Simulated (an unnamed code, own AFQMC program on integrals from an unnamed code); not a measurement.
# AlP (triplet): quantum Monte Carlo beside coupled cluster at distance Al1–P2 = 1.729 Å, 6-31G, part 2 of 2

unnamed code, Gaussian basis, and an in-house AFQMC program on its integrals; all values are calculated; 6-31G, frozen cores.

**14. Phaseless AFQMC, CISD trial on UHF**

It reads the integrals that the CCSD(T) run on this determinant wrote.

Command:

```console
> afqmc ham --method phaseless --trial cisd --walkers 4000 --populations 20 --least-time 60 --time-step 0.005 --steps-per-block 50 --equilibration-blocks 28 --max-blocks 4000 --target-error 0.00017 --factor-cut 1e-05 --start spin_pure --seed 5235 --release-times 0.24,0.51,0.99,1.62,2.4 --release-step 0.03 --release-every 3 --taylor-order 6
```

Standard output:

```text
orbitals 16  electrons 5 3  factors 91 of 281
reference energy -582.39104103 Eh
CCSD correlation -0.07906510 Eh in 12 cycles, weight of the determinant in the CISD state 0.9013
energy of the start -582.470046 Eh
 block  time / (1/Eh)  mean weight  energy / Eh
     1     0.250  0.9999  -582.469742
     2     0.500  0.9999  -582.470045
     3     0.750  0.9999  -582.470480
     4     1.000  0.9999  -582.470975
     5     1.250  1.0000  -582.471336
     6     1.500  1.0000  -582.471846
     7     1.750  0.9999  -582.472066
     8     2.000  0.9999  -582.472240
     9     2.250  0.9999  -582.472720
    10     2.500  1.0001  -582.472987
    11     2.750  1.0001  -582.473269
    12     3.000  1.0000  -582.473102
    13     3.250  1.0000  -582.473490
    14     3.500  1.0000  -582.473372
    15     3.750  1.0001  -582.473400
    16     4.000  0.9999  -582.473317
    17     4.250  1.0000  -582.473360
    18     4.500  1.0000  -582.473230
    19     4.750  1.0000  -582.473514
    20     5.000  1.0000  -582.473582
    21     5.250  1.0000  -582.473608
    22     5.500  1.0001  -582.473242
    23     5.750  0.9998  -582.473346
    24     6.000  1.0000  -582.473620
    25     6.250  1.0000  -582.473883
    26     6.500  1.0000  -582.474151
    27     6.750  0.9999  -582.474483
    28     7.000  0.9999  -582.474566
    29     7.250  1.0000  -582.474118
    30     7.500  0.9997  -582.473992
    31     7.750  1.0000  -582.473992
    32     8.000  1.0000  -582.473873
    33     8.250  1.0000  -582.473809
    34     8.500  1.0001  -582.473722
    35     8.750  1.0001  -582.473947
    36     9.000  0.9999  -582.474045
    37     9.250  1.0002  -582.473719
    38     9.500  1.0000  -582.473529
    39     9.750  0.9997  -582.473914
    40    10.000  1.0001  -582.474122
    41    10.250  1.0002  -582.473501
    42    10.500  0.9999  -582.473371
    43    10.750  1.0001  -582.473476
    44    11.000  1.0000  -582.473615
    45    11.250  0.9999  -582.472999
    46    11.500  1.0001  -582.473166
    47    11.750  1.0000  -582.473334
    48    12.000  1.0000  -582.473163
    49    12.250  0.9998  -582.473188
    50    12.500  1.0001  -582.473616
    51    12.750  1.0001  -582.473372
    52    13.000  0.9999  -582.473441
    53    13.250  1.0001  -582.473510
    54    13.500  1.0001  -582.473143
    55    13.750  1.0000  -582.473396
    56    14.000  1.0000  -582.473415
    57    14.250  1.0001  -582.473245
    58    14.500  1.0001  -582.473061
    59    14.750  0.9999  -582.473193
    60    15.000  1.0000  -582.472943
    61    15.250  1.0000  -582.473274
    62    15.500  1.0000  -582.473439
    63    15.750  1.0000  -582.473325
    64    16.000  1.0002  -582.473645
    65    16.250  0.9999  -582.473542
    66    16.500  0.9999  -582.473393
    67    16.750  1.0001  -582.473186
    68    17.000  0.9998  -582.473570
    69    17.250  0.9999  -582.473561
    70    17.500  1.0001  -582.473604
    71    17.750  1.0001  -582.473695
    72    18.000  0.9999  -582.473622
    73    18.250  0.9997  -582.474162
    74    18.500  1.0002  -582.473420
    75    18.750  0.9999  -582.473309
    76    19.000  1.0001  -582.473703
    77    19.250  1.0001  -582.473474
    78    19.500  1.0001  -582.473066
error from the spread of 20 populations
released: time / (1/Eh)  energy / Eh  error  mean overlap
  0.24  -582.473612  0.000069  0.9993
  0.51  -582.473747  0.000073  0.9977
  0.99  -582.473814  0.000061  0.9971
  1.62  -582.473789  0.000067  0.9982
  2.40  -582.473758  0.000068  1.0022
energy -582.473518 +/- 0.000088 Eh
```

Hardware: 1 × NVIDIA H100 80GB HBM3 with 2 threads of AMD EPYC 7R13 (Zen 3), shared host.

Energy -15849.9119 ± 0.0024 eV. Caveats: constraint bias not in the error.

**15. Phaseless AFQMC, CISD trial on UHF (settings varied)**

It reads the integrals that the CCSD(T) run on this determinant wrote.

Command:

```console
> afqmc ham --method phaseless --trial cisd --walkers 20 --populations 1 --least-time 40 --time-step 0.02 --steps-per-block 25 --equilibration-blocks 6 --max-blocks 80 --target-error 0.00068 --factor-cut 1e-05 --start determinant --seed 8596 --release-times 0.3,0.6,0.9,1.2 --release-step 0.1 --release-every 2 --taylor-order 4
```

Standard output:

```text
orbitals 16  electrons 5 3  factors 91 of 281
reference energy -582.39104103 Eh
CCSD correlation -0.07906510 Eh in 12 cycles, weight of the determinant in the CISD state 0.9013
energy of the start -582.470101 Eh
 block  time / (1/Eh)  mean weight  energy / Eh
     1     0.500  1.0004  -582.469964
     2     1.000  1.0016  -582.472568
     3     1.500  1.0001  -582.471636
     4     2.000  1.0012  -582.470087
     5     2.500  1.0012  -582.470107
     6     3.000  1.0003  -582.471591
     7     3.500  1.0011  -582.471897
     8     4.000  0.9979  -582.472871
     9     4.500  0.9935  -582.471445
    10     5.000  0.9945  -582.472096
    11     5.500  1.0035  -582.472096
    13     6.500  1.0008  -582.474598
    15     7.500  0.9957  -582.473936
    17     8.500  1.0066  -582.471342
    19     9.500  1.0055  -582.472330
    21    10.500  0.9970  -582.475487
    23    11.500  1.0028  -582.475453
    25    12.500  0.9976  -582.475147
    27    13.500  1.0038  -582.473719
    29    14.500  1.0017  -582.471772
    31    15.500  0.9987  -582.468837
    33    16.500  0.9950  -582.469415
    35    17.500  1.0052  -582.471836
    37    18.500  0.9985  -582.470894
    39    19.500  1.0020  -582.472182
    41    20.500  1.0025  -582.470367
    43    21.500  1.0010  -582.475106
    45    22.500  1.0015  -582.474871
    47    23.500  0.9984  -582.477097
    49    24.500  1.0094  -582.475928
    51    25.500  1.0100  -582.470243
    53    26.500  1.0005  -582.473076
    55    27.500  1.0075  -582.476530
    57    28.500  1.0015  -582.471619
    59    29.500  1.0008  -582.469159
    61    30.500  1.0013  -582.474318
    63    31.500  0.9996  -582.471284
    65    32.500  0.9976  -582.475903
    67    33.500  1.0065  -582.470105
    69    34.500  0.9942  -582.472217
    71    35.500  0.9987  -582.472130
    73    36.500  0.9953  -582.473261
    75    37.500  1.0008  -582.468716
    77    38.500  0.9968  -582.475310
    79    39.500  1.0023  -582.472861
    81    40.500  1.0012  -582.470485
    83    41.500  1.0007  -582.469473
    85    42.500  1.0027  -582.470809
blocks merged  error / Eh  count
     1  0.000439  80
     2  0.000501  40
     4  0.000541  20
     8  0.000557  10
released: time / (1/Eh)  energy / Eh  error  mean overlap
  0.30  -582.473169  0.000598  1.0181
  0.60  -582.473293  0.000500  1.0243
  0.90  -582.473523  0.000522  1.0280
  1.20  -582.473563  0.000464  1.0463
energy -582.473152 +/- 0.000541 Eh
```

Energy -15849.9019 ± 0.0147 eV. Caveats: constraint bias not in the error.

**16. AFQMC on the ladder**

The full CI on restricted orbitals is not used as the yardstick for these unrestricted rows.

On the UHF determinant, counted from CCSDTQ (a yardstick, not exact):

```
                                                level  energy (eV)  from CCSDTQ (kcal/mol)  statistical error (kcal/mol)
                                                   HF  -15847.6676                  +52.01                                    
                                                  MP2  -15849.3772                  +12.59                                    
                                                 CCSD  -15849.8190                   +2.40                                    
                                              CCSD(T)  -15849.8992                   +0.55                                    
                                             CCSDT(Q)  -15849.9238                   -0.02                                    
                                               CCSDTQ  -15849.9231                    0.00                                    
Phaseless AFQMC, CISD trial, step 0.005, 4000 walkers  -15849.9119                   +0.26                          0.06
   Phaseless AFQMC, CISD trial, step 0.02, 20 walkers  -15849.9019                   +0.49                          0.34
```

The functionals' totals stand on their own zeros and serve differences with other points: PBE -15870.057 eV; r2SCAN -15876.536 eV; PBE0 -15871.395 eV; B3LYP -15878.990 eV; wB97M-V -15876.999 eV; B2PLYP -15870.422 eV.

**17. Outcome**

The summary covers parts 1 to 2.

```
                                      quantity                  value
                    CCSD(T) on UHF from CCSDTQ         +0.55 kcal/mol
Phaseless AFQMC, CISD trial on UHF from CCSDTQ  +0.26 ± 0.06 kcal/mol
```

What this shows: On UHF the phaseless walk with the CISD trial lies +0.26 kcal/mol from CCSDTQ, 5 times its error bar. Error bars are statistical and leave out the constraint, the time step and what remains of the start.
